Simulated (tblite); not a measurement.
Species: C₃H₃N.
Atom-mapped SMILES: `[C-:1]#[N+:2][CH:3]=[CH2:4]` (hydrogens: H5 on C3; H6, H7 on C4)

All values are computed: GFN2-xTB (tblite) harmonic vibrations without scaling, gas phase. Against measured fundamentals such values can be off by several per cent, at times by over 20.

Harmonic wavenumbers (cm⁻¹): 219.3, 286.1, 503.5, 673.5, 873.6, 920.9, 983.9, 1105.1, 1262.9, 1383.2, 1663.0, 2204.3, 3046.0, 3116.4, 3153.0.

A = 51492, B = 5525, C = 4989 MHz; mass 53.027 u (most abundant isotopes); point group Cs, symmetry number 1.

Zero-point energy?

Half the sum of the wavenumbers: 10697 cm⁻¹ = 127.97 kJ/mol.

Entropy at 500 K, 1 bar (ideal gas, RRHO, classical rotation)?

Translation 169.12, rotation 102.44, vibration 43.05: S = 314.6 J/(mol K).

And Cp and H(500 K) − H(0)?

Cp = 88.44 J/(mol K), of which vibrations give 55.18 (their classical limit is 15 R = 124.7); H(500 K) − H(0) = 29.52 kJ/mol without the zero-point energy, 12.89 from vibrations.

Which modes carry the vibrational entropy at 500 K?

219.3 cm⁻¹: 12.28; 286.1 cm⁻¹: 10.16; 503.5 cm⁻¹: 5.92; 673.5 cm⁻¹: 4.00; 873.6 cm⁻¹: 2.54; 920.9 cm⁻¹: 2.28 J/(mol K); the other 9 give 5.85 together.

What must be added to the electronic energy to get the Gibbs energy at 500 K and 1 bar?

ZPE + [H(500 K) − H(0)] − T·S = 127.97 + 29.52 − 157.31 = 0.18 kJ/mol.

How do the functions run with temperature in this model?

```
 T (K)  S (J/(mol K))  Cp (J/(mol K))  H − H(0) (kJ/mol)  G − H(0) (kJ/mol)  ln q(vib)
    50          195.1            34.0               1.67              -8.09       0.00
   100          220.3            39.9               3.50             -18.53       0.06
298.15          275.1            65.2              13.88             -68.13       0.89
373.15          290.8            74.7              19.14             -89.36       1.31
   750          354.4           107.9              54.23            -211.59       3.65
  1000          387.4           121.0              82.95            -304.43       5.18
```

q(vib) and H(0) count from the zero-point level.

Hindered rotation and anharmonicity are outside this model.

On one thread, Arm Neoverse V1 (aarch64), no GPU, shared host, this took under 0.1 s. This covers the Hessian and the dipole derivatives.
